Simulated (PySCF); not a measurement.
1-chloro-1-fluoroethylene, C2H2ClF.
Z-matrix (Å and degrees, PBE0-D3(BJ)/def2-TZVP geometry), rows numbered from 1:
```
C 
C   1  1.3178
F   2  1.3242  1  122.71
Cl  2  1.7087  1  125.53  3  -179.89
H   1  1.0784  2  120.47  3   179.92
H   1  1.0813  2  119.39  3    -0.02
```

Computed at PBE0/pcSseg-2 (PySCF, non-relativistic), with Q(35Cl) = −0.0817 b: Cl4, 35Cl (I = 3/2): χzz = -73.30 MHz, η = 0.085.

Q: Find the zero-field quadrupole resonance frequencies of 35Cl at Cl4.

A: From ν = (|χ|/2)√(1 + η²/3): ν = 36.69 MHz (vinyl chlorine). For 37Cl the ratio of quadrupole moments, 0.7881, gives 28.92 MHz.

Q: Apply the simplest Townes–Dailey estimate (no s hybridisation, no π bonding), ionic character = 1 − χzz/χ0, where χ0 is the coupling for one missing p electron along the bond: −109.74 MHz for 35Cl.

A: Cl4 on C2: 1 − (-73.30)/(-109.74) = 0.33. In this model a purely covalent bond gives χ0 and a free halide ion gives zero; s hybridisation or π bonding, where present, is counted here as ionic character.

In a crystal, neighbours and librations shift these lines. Geometry: PBE0-D3(BJ)/def2-TZVP; no solvent, vibrations or thermal averaging.

Time and hardware: the PBE0/pcSseg-2 NMR shielding run behind this (6 atoms in its input) took 11 s (wall time) on one thread of Arm Neoverse V1, with a peak memory of 0.74 GiB. The host was shared with other jobs, which can slow a run.
